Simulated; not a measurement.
Input file:

```yaml
crystal:
  periodic: [false, false, false]
  atoms:
    - {symbol: N, position_ang: [-0.000981, -0.253463, 0.639803]}
    - {symbol: C, position_ang: [0.083703, 0.230036, -0.707348]}
    - {symbol: H, position_ang: [-0.245787, 0.696827, 0.946381]}
    - {symbol: H, position_ang: [-0.737987, 0.084247, -1.408489]}
basis:
  gaussian: {orbitals: def2-SVPD}
magnetization: {spin_polarized: false, initial_magnetization: 3}
correlation: {method: fic_mrcisd_q, electrons: valence, active_space: {window: {electrons: 5, orbitals: 5}, states: [{multiplicity: 4, weights: [1, 1]}], root: 2}}
accuracy: high
scf: {lower_state_search: off}
```

```sh
$ dft run in.yaml --threads 1 --pin off --events-out ev --progress --plain --max-ram 2393MiB
```

**Question.** One thing in this input was set wrong on purpose, beside settings that are merely unusual. What is the gravest fault, and what does the program do?

**Answer.** Root beyond the states. How the run ends: refused.
```
Error: the active space averages no state 2, counted from zero
```

The run behind this (4 atoms in its input) lasted 0.03 s of wall time on one thread of Arm Neoverse V1. The host was shared, so the time is rough. The program was a development build.
